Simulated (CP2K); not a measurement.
# OF2 (oxygen difluoride) at SOS-MP2/ccGRB-T (density fitting, core potential, minimax 0, ngrids 5, quadrature points 10)

Aim: the energy difference between two shapes of OF2 (oxygen difluoride) at SOS-MP2/ccGRB-T (density fitting, core potential, minimax 0, ngrids 5, quadrature points 10), from 2 runs. 

Program for the calculation: CP2K 2026.2.

3 further runs of the same task are left out: 3 set aside as unsound or not needed. Runs told in other sessions of the task aren't counted.

**1. The system as given**

OF2: 3 atoms, total charge 0, spin state singlet. SMILES: `FOF`. Geometry: relaxed at PBE0-D4/def2-TZVP.

Bond lengths: F1–O2 1.381 Å, O2–F3 1.381 Å. Angles: F1–O2–F3 103.9°.

**2. A single-point energy at SOS-MP2/ccGRB-T (density fitting, core potential, minimax 0, ngrids 5, quadrature points 10)**

Input file qs.inp:

```
&GLOBAL
 PROJECT qs
 RUN_TYPE ENERGY
 PRINT_LEVEL MEDIUM
&END GLOBAL

&FORCE_EVAL
 METHOD QUICKSTEP
 &DFT
  BASIS_SET_FILE_NAME BASIS_ccGRB_UZH
  POTENTIAL_FILE_NAME GTH_POTENTIALS
  AUTO_BASIS RI_AUX LARGE
  SORT_BASIS EXP
  CHARGE 0
  MULTIPLICITY 1
  &QS
   METHOD GPW
   EPS_DEFAULT 1.0E-10
  &END QS
  # plane-wave cutoff in Ry
  &MGRID
   CUTOFF 400
   REL_CUTOFF 50
   NGRIDS 5
  &END MGRID
  &POISSON
   PERIODIC NONE
   POISSON_SOLVER WAVELET
  &END POISSON
  &SCF
   SCF_GUESS ATOMIC
   EPS_SCF 5.0E-07
   MAX_SCF 50
   &OT ON
    MINIMIZER DIIS
    PRECONDITIONER FULL_SINGLE_INVERSE
   &END OT
   &OUTER_SCF
    EPS_SCF 5.0E-07
    MAX_SCF 10
   &END OUTER_SCF
  &END SCF
  # functional
  &XC
   &XC_FUNCTIONAL NONE
   &END XC_FUNCTIONAL
   # exact exchange
   &HF
    FRACTION 1
    &SCREENING
     EPS_SCHWARZ 1.0E-09
     SCREEN_ON_INITIAL_P F
    &END SCREENING
    &INTERACTION_POTENTIAL
     POTENTIAL_TYPE COULOMB
    &END INTERACTION_POTENTIAL
    &MEMORY
     MAX_MEMORY 1050
    &END MEMORY
   &END HF
   &WF_CORRELATION
    &RI_SOS_MP2
     QUADRATURE_POINTS 10
    &END RI_SOS_MP2
    SCALE_S 1.3
    MEMORY 900
    &INTEGRALS
     ERI_METHOD OS
    &END INTEGRALS
    &LOW_SCALING
    &END LOW_SCALING
   &END WF_CORRELATION
  &END XC
  &PRINT
   &MOMENTS
    PERIODIC F
    REFERENCE COM
    MAX_MOMENT 1
   &END MOMENTS
   &MO_CUBES
    NLUMO 3
    NHOMO -1
    WRITE_CUBE F
   &END MO_CUBES
   &HIRSHFELD OFF
   &END HIRSHFELD
  &END PRINT
 &END DFT
 &SUBSYS
  # box in angstrom
  &CELL
   ABC [angstrom] 8.9 8.9 8.9
   PERIODIC NONE
  &END CELL
  &COORD
   F      5.403550     3.998065     4.969290
   O      4.450780     4.901935     4.543060
   F      3.496450     4.114065     3.930710
  &END COORD
  &KIND F
   BASIS_SET ccGRB-T-q7
   POTENTIAL GTH-PADE-q7
  &END KIND
  &KIND O
   BASIS_SET ccGRB-T-q6
   POTENTIAL GTH-PADE-q6
  &END KIND
 &END SUBSYS
&END FORCE_EVAL
```

Launch:

```
OMP_NUM_THREADS=1 cp2k.psmp qs.inp > qs.out
```

Standard output:

```text
CP2K| version string:                                       CP2K version 2026.2
[...]
 GLOBAL| Method name                                                        CP2K
[...]
 GLOBAL| Run type                                                         ENERGY
[...]
 DFT| Spin restricted Kohn-Sham (RKS) calculation                            RKS
 DFT| Multiplicity                                                             1
[...]
 DFT| Charge                                                                   0
[...]
 QS| Method:                                                                 GPW
[...]
 QS| Density cutoff [a.u.]:                                                200.0
[...]
 QS| Relative density cutoff [a.u.]:                                        25.0
[...]
                             - Atoms:                                          3
[...]
                             - Spherical basis functions:                     87
[...]
 Number of electrons:                                                         20
[...]
     1 OT DIIS     0.80E-01   10.5     0.15905695       -61.7822005146 -6.18E+01
[...]
    48 OT DIIS     0.80E-01    1.0     0.00000042       -63.5379464140 -3.25E-11
  *** SCF run converged in    48 steps ***
[...]
  Overlap energy of the core charge distribution:               0.00000000000009
  Self energy of the core charge distribution:               -167.52073508632694
  Core Hamiltonian energy:                                     47.06891240124185
  Hartree energy:                                              68.70092502926830
  Exchange-correlation energy:                                  0.00000000000000
  Hartree-Fock Exchange energy:                               -11.78704875815333
  Total energy:                                               -63.53794641397003
[...]
                     Mulliken Population Analysis
 #  Atom  Element  Kind  Atomic population                           Net charge
       1     F        1          7.095586                             -0.095586
       2     O        2          5.808821                              0.191179
       3     F        1          7.095592                             -0.095592
 # Total charge                             20.000000                  0.000000
[...]
  Dipole moment [Debye]
    X=  0.3124163E-03 Y=  0.3465840E+00 Z=  0.3812389E-01  Total=      0.3486746
[...]
 HOMO - LUMO gap [eV] :   19.959322
[...]
 ENERGY| Total FORCE_EVAL ( QS ) energy [hartree]            -64.261667791024109
[...]
```

It took 75 s on 1 thread of Intel Xeon Platinum 8259CL at 2.50GHz (Skylake/Cascade Lake), shared host; peak memory 0.65 GiB.

**3. The distorted shape, same level**

Input file job.inp:

```
&GLOBAL
  PROJECT job
  RUN_TYPE ENERGY
  PRINT_LEVEL MEDIUM
&END GLOBAL

&FORCE_EVAL
  METHOD QUICKSTEP
  &DFT
    BASIS_SET_FILE_NAME BASIS_ccGRB_UZH
    POTENTIAL_FILE_NAME GTH_POTENTIALS
    AUTO_BASIS RI_AUX LARGE
    SORT_BASIS EXP
    CHARGE 0
    MULTIPLICITY 1
    &QS
      METHOD GPW
      EPS_DEFAULT 1.0E-10
    &END QS
    &MGRID
      CUTOFF 400
      REL_CUTOFF 50
      NGRIDS 5
    &END MGRID
    &POISSON
      PERIODIC NONE
      POISSON_SOLVER WAVELET
    &END POISSON
    &SCF
      SCF_GUESS ATOMIC
      EPS_SCF 5.0E-07
      MAX_SCF 50
      &OT ON
        MINIMIZER DIIS
        PRECONDITIONER FULL_SINGLE_INVERSE
      &END OT
      &OUTER_SCF
        EPS_SCF 5.0E-07
        MAX_SCF 10
      &END OUTER_SCF
    &END SCF
    &XC
      &XC_FUNCTIONAL NONE
      &END XC_FUNCTIONAL
      &HF
        FRACTION 1
        &SCREENING
          EPS_SCHWARZ 1.0E-09
          SCREEN_ON_INITIAL_P F
        &END SCREENING
        &INTERACTION_POTENTIAL
          POTENTIAL_TYPE COULOMB
        &END INTERACTION_POTENTIAL
        &MEMORY
          MAX_MEMORY 1050
        &END MEMORY
      &END HF
      &WF_CORRELATION
        &RI_SOS_MP2
          QUADRATURE_POINTS 10
        &END RI_SOS_MP2
        SCALE_S 1.3
        MEMORY 900
        &INTEGRALS
          ERI_METHOD OS
        &END INTEGRALS
        &LOW_SCALING
        &END LOW_SCALING
      &END WF_CORRELATION
    &END XC
    &PRINT
      &MOMENTS
        PERIODIC F
        REFERENCE COM
        MAX_MOMENT 1
      &END MOMENTS
      &MO_CUBES
        NLUMO 3
        NHOMO -1
        WRITE_CUBE F
      &END MO_CUBES
      &HIRSHFELD OFF
      &END HIRSHFELD
    &END PRINT
  &END DFT
  &SUBSYS
    &CELL
      ABC [angstrom] 8.9 8.9 8.9
      PERIODIC NONE
    &END CELL
    &COORD
      F      5.402114     3.994156     4.970574
      O      4.455244     4.905844     4.534154
      F      3.497886     4.116623     3.929426
    &END COORD
    &KIND F
      BASIS_SET ccGRB-T-q7
      POTENTIAL GTH-PADE-q7
    &END KIND
    &KIND O
      BASIS_SET ccGRB-T-q6
      POTENTIAL GTH-PADE-q6
    &END KIND
  &END SUBSYS
&END FORCE_EVAL
```

Launch:

```
OMP_NUM_THREADS=1 cp2k.psmp -i job.inp -o job.out
```

Standard output:

```text
CP2K| version string:                                       CP2K version 2026.2
[...]
 GLOBAL| Method name                                                        CP2K
[...]
 GLOBAL| Run type                                                         ENERGY
[...]
 DFT| Spin restricted Kohn-Sham (RKS) calculation                            RKS
 DFT| Multiplicity                                                             1
[...]
 DFT| Charge                                                                   0
[...]
 QS| Method:                                                                 GPW
[...]
 QS| Density cutoff [a.u.]:                                                200.0
[...]
 QS| Relative density cutoff [a.u.]:                                        25.0
[...]
                             - Atoms:                                          3
[...]
                             - Spherical basis functions:                     87
[...]
 Number of electrons:                                                         20
[...]
     1 OT DIIS     0.80E-01   10.8     0.15931454       -61.7807109898 -6.18E+01
[...]
    49 OT DIIS     0.80E-01    1.0     0.00000046       -63.5377115284 -4.98E-11
  *** SCF run converged in    49 steps ***
[...]
  Overlap energy of the core charge distribution:               0.00000000000008
  Self energy of the core charge distribution:               -167.52073508632694
  Core Hamiltonian energy:                                     47.06028185764167
  Hartree energy:                                              68.70743354498626
  Exchange-correlation energy:                                  0.00000000000000
  Hartree-Fock Exchange energy:                               -11.78469184465658
  Total energy:                                               -63.53771152835550
[...]
                     Mulliken Population Analysis
 #  Atom  Element  Kind  Atomic population                           Net charge
       1     F        1          7.096548                             -0.096548
       2     O        2          5.808777                              0.191223
       3     F        1          7.094675                             -0.094675
 # Total charge                             20.000000                 -0.000000
[...]
  Dipole moment [Debye]
    X= -0.8384992E-02 Y=  0.3548386E+00 Z=  0.2926484E-01  Total=      0.3561420
[...]
 HOMO - LUMO gap [eV] :   19.942131
[...]
 ENERGY| Total FORCE_EVAL ( QS ) energy [hartree]            -64.261863519208347
[...]
```

It took 68 s on 1 thread of Intel Xeon Platinum 8259CL at 2.50GHz (Skylake/Cascade Lake), shared host; peak memory 0.65 GiB.

**4. Results**

At SOS-MP2/ccGRB-T (density fitting, core potential, minimax 0, ngrids 5, quadrature points 10):

| quantity | value |
| --- | --- |
| first shape: total energy | -64.26167 Eh |
| first shape: dipole moment (of the density that the program reports) | 0.35 D |
| first shape: HOMO energy (Hartree–Fock orbitals) | -15.65 eV |
| first shape: LUMO energy (Hartree–Fock orbitals) | 4.31 eV |
| first shape: HOMO–LUMO gap (Hartree–Fock orbitals) | 19.96 eV |
| first shape: correlation energy | -723.7 mEh |
| distorted shape: total energy | -64.26186 Eh |
| distorted shape: dipole moment (of the density that the program reports) | 0.36 D |
| distorted shape: HOMO energy (Hartree–Fock orbitals) | -15.67 eV |
| distorted shape: LUMO energy (Hartree–Fock orbitals) | 4.27 eV |
| distorted shape: HOMO–LUMO gap (Hartree–Fock orbitals) | 19.94 eV |
| distorted shape: correlation energy | -724.2 mEh |
| energy change with the atoms displaced | -0.005 eV |

In words: With the atoms displaced the energy falls by 0.01 eV (0.1 kcal/mol). The first shape isn't relaxed at this level, so the change isn't measured from a minimum.
